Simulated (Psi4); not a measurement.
**BH2Cl− (SMILES [BH2-]Cl): UMP3/cc-pVTZ**

What is the vertical ionisation energy of BH2Cl− at UMP3/cc-pVTZ? 

Program for the calculation: Psi4 1.11.

## (1) The system as given

The species is BH2Cl− (4 atoms), meant as a doublet with charge -1. As SMILES, `[BH2-]Cl`. Geometry: relaxed at GFN2-xTB.

Bond lengths: B1–Cl2 1.923 Å, B1–H3 1.212 Å, B1–H4 1.212 Å. Angles: Cl2–B1–H3 107.8°, Cl2–B1–H4 107.8°, H3–B1–H4 115.8°.

## (2) The energy at UMP3/cc-pVTZ

The input, calc.in:

```
memory 1600 MB

molecule m {
  -1 2
  B
  Cl 1 r2
  H 1 r3 2 a3
  H 1 r4 3 a4 2 d4

  r2 = 1.923355
  r3 = 1.211691
  a3 = 107.77693
  r4 = 1.211664
  a4 = 115.75059
  d4 = -120.78882
  symmetry c1
  no_reorient
  no_com
}

set basis cc-pVTZ
set reference uhf
set puream true
set e_convergence 1e-09
set d_convergence 1e-08
set scf_type pk
set num_frozen_docc 6
set maxiter 200
set mp_type conv

e_tot, wfn = energy('mp3', return_wfn=True)
```

On the command line:

```console
psi4 -n 1 calc.in calc.out
```

calc.out:

```text
Psi4 1.11 release

   => Loading Basis Set <=

    Name: CC-PVTZ
    Role: ORBITAL
    Keyword: BASIS

         ---------------------------------------------------------
                                   SCF
                              UHF Reference
                        1 Threads,   1525 MiB Core
         ---------------------------------------------------------

  ==> Geometry <==

    Molecular point group: c1
    Full point group: C1

    Geometry (in Angstrom), charge = -1, multiplicity = 2:

       Center              X                  Y                   Z               Mass
    ------------   -----------------  -----------------  -----------------  -----------------
         B           -0.019687142527    -0.010121582515    -1.385814986108    11.009305360000
         CL          -0.019687142527    -0.010121582515     0.537540013892    34.968852682000
         H           -0.019687142527     1.143714083922    -1.755758676877     1.007825032230
         H            0.917837636445    -0.681955638143    -1.757050678639     1.007825032230

  Running in c1 symmetry.

  Rotational constants: A =      6.57241  B =      0.44360  C =      0.42482 [cm^-1]
  Rotational constants: A = 197035.96086  B =  13298.72180  C =  12735.67653 [MHz]
  Nuclear repulsion =   35.018504305484669

  Charge       = -1
  Multiplicity = 2
  Electrons    = 25
  Nalpha       = 13
  Nbeta        = 12

  ==> Algorithm <==

  SCF Algorithm Type is PK.
  DIIS enabled.
  MOM disabled.
  Fractional occupation disabled.
  Guess Type is SAD.
  Energy threshold   = 1.00e-09
  Density threshold  = 1.00e-08
  Integral threshold = 1.00e-12

  ==> Primary Basis <==

  Basis Set: CC-PVTZ
    Blend: CC-PVTZ
    Number of shells: 34
    Number of basis functions: 92
    Number of Cartesian functions: 104
    Spherical Harmonics?: true
    Max angular momentum: 3

  ==> Integral Setup <==

  Using in-core PK algorithm.
   Calculation information:
      Number of atoms:                   4
      Number of AO shells:              34
      Number of primitives:            102
      Number of atomic orbitals:       104
      Number of basis functions:        92

      Integral cutoff                 1.00e-12
      Number of threads:                 1

  Performing in-core PK
  Using 18305562 doubles for integral storage.
  We computed 177217 shell quartets total.
  Whereas there are 177310 unique shell quartets.

  ==> DiskJK: Disk-Based J/K Matrices <==

    J tasked:                  Yes
    K tasked:                  Yes
    wK tasked:                  No
    Memory [MiB]:             1144
    Schwarz Cutoff:          1E-12

  Minimum eigenvalue in the overlap matrix is 2.2431869515E-03.
  Reciprocal condition number of the overlap matrix is 4.3119310510E-04.
    Using symmetric orthogonalization.

  ==> Pre-Iterations <==

  SCF Guess: Superposition of Atomic Densities via on-the-fly atomic UHF (no occupation information).

   -------------------------
    Irrep   Nso     Nmo
   -------------------------
     A         92      92
   -------------------------
    Total      92      92
   -------------------------

  ==> Iterations <==

                        Total Energy        Delta E     RMS |[F,P]|

   @UHF iter SAD:  -484.66668985144958   -4.84667e+02   0.00000e+00
   @UHF iter   1:  -485.32710130462993   -6.60411e-01   2.55198e-03 ADIIS/DIIS
   @UHF iter   2:  -485.36607594346845   -3.89746e-02   9.24292e-04 ADIIS/DIIS
   @UHF iter   3:  -485.37070306565641   -4.62712e-03   2.37671e-04 ADIIS/DIIS
   @UHF iter   4:  -485.37147447960035   -7.71414e-04   8.62144e-05 DIIS
   @UHF iter   5:  -485.37160189578537   -1.27416e-04   3.21502e-05 DIIS
   @UHF iter   6:  -485.37162221676641   -2.03210e-05   1.45491e-05 DIIS
   @UHF iter   7:  -485.37162692943832   -4.71267e-06   5.54066e-06 DIIS
   @UHF iter   8:  -485.37162767495658   -7.45518e-07   1.75564e-06 DIIS
   @UHF iter   9:  -485.37162774876163   -7.38050e-08   6.00846e-07 DIIS
   @UHF iter  10:  -485.37162775678047   -8.01884e-09   1.91885e-07 DIIS
   @UHF iter  11:  -485.37162775749402   -7.13555e-10   6.41675e-08 DIIS
   @UHF iter  12:  -485.37162775756673   -7.27027e-11   2.16383e-08 DIIS
   @UHF iter  13:  -485.37162775757685   -1.01181e-11   8.30306e-09 DIIS
  Energy and wave function converged.

  ==> Post-Iterations <==

   @Spin Contamination Metric:   6.270744485E-03
   @S^2 Expected:                7.500000000E-01
   @S^2 Observed:                7.562707445E-01
   @S   Expected:                5.000000000E-01
   @S   Observed:                5.000000000E-01

    Orbital Energies [Eh]
    ---------------------

    Alpha Occupied:

       1A   -104.577923     2A    -10.304635     3A     -7.771669
       4A     -7.770397     5A     -7.770307     6A     -7.378872
       7A     -0.841110     8A     -0.464724     9A     -0.286607
      10A     -0.266241    11A     -0.239867    12A     -0.192854
      13A     -0.057726

    Alpha Virtual:

      14A      0.355746    15A      0.403007    16A      0.411365
      17A      0.469402    18A      0.482664    19A      0.535691
      20A      0.549564    21A      0.650407    22A      0.683630
      23A      0.709462    24A      0.743462    25A      0.747351
      26A      0.775756    27A      0.796678    28A      0.879742
      29A      0.892678    30A      0.967742    31A      1.047498
      32A      1.096912    33A      1.124162    34A      1.136532
      35A      1.146737    36A      1.264217    37A      1.387533
      38A      1.405005    39A      1.434960    40A      1.572465
      41A      1.650667    42A      1.775347    43A      1.876067
      44A      1.936100    45A      2.054269    46A      2.145733
      47A      2.169377    48A      2.207840    49A      2.278459
      50A      2.339500    51A      2.375281    52A      2.375560
      53A      2.445452    54A      2.468436    55A      2.502447
      56A      2.513622    57A      2.526797    58A      2.568097
      59A      2.593167    60A      2.629311    61A      2.655250
      62A      2.677390    63A      2.801222    64A      2.831733
      65A      2.841627    66A      2.849770    67A      2.874693
      68A      3.012609    69A      3.019461    70A      3.182443
      71A      3.265542    72A      3.490797    73A      3.560651
      74A      3.893196    75A      3.930015    76A      4.079686
      77A      4.094038    78A      4.225529    79A      4.427565
      80A      4.462327    81A      4.478563    82A      4.599844
      83A      4.768939    84A      4.810346    85A      4.846878
      86A      4.941171    87A      5.117852    88A      5.294473
      89A      5.322711    90A      5.373438    91A      5.616824
      92A      8.582036

    Beta Occupied:

       1A   -104.577442     2A    -10.304107     3A     -7.771126
       4A     -7.770007     5A     -7.768854     6A     -7.363684
       7A     -0.835489     8A     -0.422930     9A     -0.279812
      10A     -0.254242    11A     -0.222275    12A     -0.189830

    Beta Virtual:

      13A      0.321123    14A      0.367134    15A      0.413399
      16A      0.427126    17A      0.476742    18A      0.520047
      19A      0.564843    20A      0.605041    21A      0.670919
      22A      0.687036    23A      0.727170    24A      0.757752
      25A      0.773693    26A      0.803834    27A      0.816636
      28A      0.884572    29A      0.909562    30A      0.994224
      31A      1.054717    32A      1.099397    33A      1.138990
      34A      1.154294    35A      1.154463    36A      1.273559
      37A      1.395001    38A      1.412021    39A      1.452027
      40A      1.586243    41A      1.656408    42A      1.823227
      43A      1.896936    44A      1.947212    45A      2.070398
      46A      2.163271    47A      2.188531    48A      2.232517
      49A      2.307727    50A      2.374171    51A      2.390422
      52A      2.394481    53A      2.456702    54A      2.487938
      55A      2.508362    56A      2.516377    57A      2.543427
      58A      2.583792    59A      2.596975    60A      2.632877
      61A      2.657866    62A      2.685382    63A      2.809521
      64A      2.836673    65A      2.843279    66A      2.853127
      67A      2.876582    68A      3.018710    69A      3.033579
      70A      3.185684    71A      3.274663    72A      3.493107
      73A      3.564877    74A      3.896009    75A      3.934074
      76A      4.082474    77A      4.097181    78A      4.228362
      79A      4.428623    80A      4.463284    81A      4.479825
      82A      4.600181    83A      4.773885    84A      4.812317
      85A      4.847901    86A      4.946172    87A      5.121431
      88A      5.297869    89A      5.325406    90A      5.376261
      91A      5.618736    92A      8.597326

    Final Occupation by Irrep:
              A
    DOCC [    12 ]
    SOCC [     1 ]
    NA   [    13 ]
    NB   [    12 ]

  @UHF Final Energy:  -485.37162775757685

   => Energetics <=

    Nuclear Repulsion Energy =             35.0185043054846687
    One-Electron Energy =                -745.0975374110746543
    Two-Electron Energy =                 224.7074053480131965
    Total Energy =                       -485.3716277575768459

  UHF NO Occupations:
  HONO-2 :   11  A 1.9994525
  HONO-1 :   12  A 1.9981637
  HONO-0 :   13  A 1.0000000
  LUNO+0 :   14  A 0.0018363
  LUNO+1 :   15  A 0.0005475
  LUNO+2 :   16  A 0.0004008
  LUNO+3 :   17  A 0.0003299

Computation Completed

Properties will be evaluated at   0.000000,   0.000000,   0.000000 [a0]

Properties computed using the SCF density matrix

 Multipole Moments:

 ------------------------------------------------------------------------------------
     Multipole            Electronic (a.u.)      Nuclear  (a.u.)        Total (a.u.)
 ------------------------------------------------------------------------------------

 L = 1.  Multiply by 2.5417464519 to convert [e a0] to [Debye]
 Dipole X            :         -0.7859450            0.8787857            0.0928407
 Dipole Y            :         -0.4043273            0.4518026            0.0474753
 Dipole Z            :          3.7088044           -2.4636436            1.2451608
 Magnitude           :                                                    1.2495194

 ------------------------------------------------------------------------------------

	total time  =          4 seconds =       0.07 minutes
 MINTS: Wrapper to libmints.

   Calculation information:
      Number of threads:                 1
      Number of atoms:                   4
      Number of AO shells:              34
      Number of SO shells:              34
      Number of primitives:            102
      Number of atomic orbitals:       104
      Number of basis functions:        92

      Number of irreps:                  1
      Integral cutoff                 1.00e-12
      Number of functions per irrep: [  92 ]

 OEINTS: Overlap, kinetic, potential, dipole, and quadrupole integrals
         stored in file 35.

      Computing two-electron integrals...done
      Computed 6146794 non-zero two-electron integrals.
        Stored in file 33.

  Module OCC Options:
  ----------------------------------------------------------------------------
  ACTIVE                        => (empty)
  BASIS_RELATIVISTIC            => (empty)
  BENCH                         => (empty)
  CACHELEVEL                    => (empty)
  CCL_ENERGY                    => (empty)
  CC_MAXITER                    => (empty)
  CC_TYPE                       => (empty)
  CEPA_OS_SCALE                 => (empty)
  CEPA_SOS_SCALE                => (empty)
  CEPA_SS_SCALE                 => (empty)
  CEPA_TYPE                     => (empty)
  CI_TYPE                       => (empty)
  CUBEPROP_BASIS_FUNCTIONS      => (empty)
  CUBEPROP_FILEPATH             => (empty)
  CUBEPROP_ISOCONTOUR_THRESHOLD => (empty)
  CUBEPROP_ORBITALS             => (empty)
  CUBEPROP_TASKS                => (empty)
  CUBIC_BASIS_TOLERANCE         => (empty)
  CUBIC_BLOCK_MAX_POINTS        => (empty)
  CUBIC_GRID_OVERAGE            => (empty)
  CUBIC_GRID_SPACING            => (empty)
  CUTOFF                        => (empty)
  DDX                           => (empty)
  DEBUG                         => (empty)
  DERTYPE                       => (empty)
  DF_BASIS_CC                   => (empty)
  DIE_IF_NOT_CONVERGED          => (empty)
  DIIS_MAX_VECS                 => (empty)
  DIIS_MIN_VECS                 => (empty)
  DKH_ORDER                     => (empty)
  DOCC                          => (empty)
  DO_DIIS                       => (empty)
  DO_LEVEL_SHIFT                => (empty)
  DO_SCS                        => (empty)
  DO_SOS                        => (empty)
  E3_SCALE                      => (empty)
  EA_POLES                      => (empty)
  EKT_EA                        => (empty)
  EKT_IP                        => (empty)
  EP_EA_POLES                   => (empty)
  EP_IP_POLES                   => (empty)
  EP_MAXITER                    => (empty)
  EXTERNAL_POTENTIAL_SYMMETRY   => (empty)
  E_CONVERGENCE                 => 1e-09           !
  FREEZE_CORE                   => (empty)
  FREEZE_CORE_POLICY            => (empty)
  FROZEN_DOCC                   => (empty)
  FROZEN_UOCC                   => (empty)
  INTEGRAL_PACKAGE              => (empty)
  IP_POLES                      => (empty)
  LEVEL_SHIFT                   => (empty)
  LITERAL_CFOUR                 => (empty)
  LS_THC_BASIS_TOLERANCE        => (empty)
  LS_THC_DF                     => (empty)
  LS_THC_PRUNING_SCHEME         => (empty)
  LS_THC_RADIAL_POINTS          => (empty)
  LS_THC_SPHERICAL_POINTS       => (empty)
  LS_THC_S_EPSILON              => (empty)
  LS_THC_WEIGHTS_TOLERANCE      => (empty)
  MAT_NUM_COLUMN_PRINT          => (empty)
  MAX_MOGRAD_CONVERGENCE        => (empty)
  MAX_RADIAL_MOMENT             => (empty)
  MBIS_D_CONVERGENCE            => (empty)
  MBIS_MAXITER                  => (empty)
  MBIS_PRUNING_SCHEME           => (empty)
  MBIS_RADIAL_POINTS            => (empty)
  MBIS_SPHERICAL_POINTS         => (empty)
  MOGRAD_DAMPING                => (empty)
  MOLDEN_WITH_VIRTUAL           => (empty)
  MO_MAXITER                    => (empty)
  MO_READ                       => (empty)
  MO_STEP_MAX                   => (empty)
  MO_WRITE                      => (empty)
  MP2_OS_SCALE                  => (empty)
  MP2_SOS_SCALE                 => (empty)
  MP2_SOS_SCALE2                => (empty)
  MP2_SS_SCALE                  => (empty)
  MP2_TYPE                      => (empty)
  MP_TYPE                       => CONV            !
  NAT_ORBS                      => (empty)
  NUM_FROZEN_DOCC               => 6               !
  NUM_FROZEN_UOCC               => (empty)
  NUM_GPUS                      => (empty)
  OCC_ORBS_PRINT                => (empty)
  OEPROP                        => (empty)
  OPT_METHOD                    => (empty)
  ORBITAL_OPTIMIZER_PACKAGE     => (empty)
  ORB_OPT                       => FALSE           !
  ORB_RESP_SOLVER               => (empty)
  ORTH_TYPE                     => (empty)
  OS_SCALE                      => (empty)
  PARENT_SYMMETRY               => (empty)
  PCG_BETA_TYPE                 => (empty)
  PCG_CONVERGENCE               => (empty)
  PCG_MAXITER                   => (empty)
  PCM                           => (empty)
  PE                            => (empty)
  PRINT                         => (empty)
  PRINT_NOONS                   => (empty)
  PROPERTIES                    => (empty)
  PROPERTIES_ORIGIN             => (empty)
  PUREAM                        => TRUE            !
  QC_MODULE                     => (empty)
  RAS1                          => (empty)
  RAS2                          => (empty)
  RAS3                          => (empty)
  RAS4                          => (empty)
  RELATIVISTIC                  => (empty)
  RELAXED                       => (empty)
  REMP_A                        => (empty)
  RESTRICTED_DOCC               => (empty)
  RESTRICTED_UOCC               => (empty)
  RMS_MOGRAD_CONVERGENCE        => (empty)
  R_CONVERGENCE                 => (empty)
  SCF_TYPE                      => PK              !
  SCREENING                     => (empty)
  SCS_TYPE                      => (empty)
  SOCC                          => (empty)
  SOS_TYPE                      => (empty)
  SPIN_SCALE_TYPE               => NONE            !
  SS_SCALE                      => (empty)
  SYMMETRIZE                    => (empty)
  TPDM_ABCD_TYPE                => (empty)
  WFN                           => (empty)
  WFN_TYPE                      => OMP3            !
  WRITER_FILE_LABEL             => (empty)
  ZORA_BASIS_TOLERANCE          => (empty)
  ZORA_NR_DEBUG                 => (empty)
  ZORA_PRUNING_SCHEME           => (empty)
  ZORA_RADIAL_POINTS            => (empty)
  ZORA_SPHERICAL_POINTS         => (empty)

 ==============================================================================
 ==============================================================================
 ==============================================================================

                             MP3

 ==============================================================================
 ==============================================================================
 ==============================================================================

	MO spaces per irreps...

	IRREP   FC   AOCC  BOCC  AVIR    BVIR  FV
	==========================================
	   A     6     7     6    79     80     0
	==========================================

	Computing MP2 energy using SCF MOs (Canonical MP2)...
	==============================================================================
	Nuclear Repulsion Energy (a.u.)    :    35.01850430548467
	SCF Energy (a.u.)                  :  -485.37162775757685
	REF Energy (a.u.)                  :  -485.37162775757685
	Alpha-Alpha Contribution (a.u.)    :    -0.04013871858043
	Alpha-Beta Contribution (a.u.)     :    -0.23646597504408
	Beta-Beta Contribution (a.u.)      :    -0.03044041094150
	Scaled_SS Correlation Energy (a.u.):    -0.02352637650731
	Scaled_OS Correlation Energy (a.u.):    -0.28375917005289
	SCS-MP2 Total Energy (a.u.)        :  -485.67891330413704
	SOS-MP2 Total Energy (a.u.)        :  -485.67903352513417
	SCSN-MP2 Total Energy (a.u.)       :  -485.49584702553545
	SCS-MP2-VDW Total Energy (a.u.)    :  -485.70959377039429
	SOS-PI-MP2 Total Energy (a.u.)     :  -485.70268012263853
	MP2 Correlation Energy (a.u.)      :    -0.30704510456601
	MP2 Total Energy (a.u.)            :  -485.67867286214283
	==============================================================================

	Computing MP3 energy using SCF MOs (Canonical MP3)...
	==============================================================================
	Nuclear Repulsion Energy (a.u.)    :    35.01850430548467
	SCF Energy (a.u.)                  :  -485.37162775757685
	REF Energy (a.u.)                  :  -485.37162775757685
	Alpha-Alpha Contribution (a.u.)    :    -0.04095932477165
	Alpha-Beta Contribution (a.u.)     :    -0.26554474012250
	Beta-Beta Contribution (a.u.)      :    -0.03028568163649
	MP2.5 Correlation Energy (a.u.)    :    -0.32191742554832
	MP2.5 Total Energy (a.u.)          :  -485.69354518312514
	SCS-MP3 Total Energy (a.u.)        :  -485.68634946462822
	3rd Order Energy (a.u.)            :    -0.02974464196467
	MP3 Correlation Energy (a.u.)      :    -0.33678974653063
	MP3 Total Energy (a.u.)            :  -485.70841750410750
	==============================================================================

	total time  =          9 seconds =       0.15 minutes

    Psi4 run time: 0:00:14.07
```

Run time: 16 s. Hardware: 1 thread of Intel Xeon Platinum 8488C (Sapphire Rapids), shared host; peak memory 0.85 GiB.

(Part 1 of 2 ends here.)
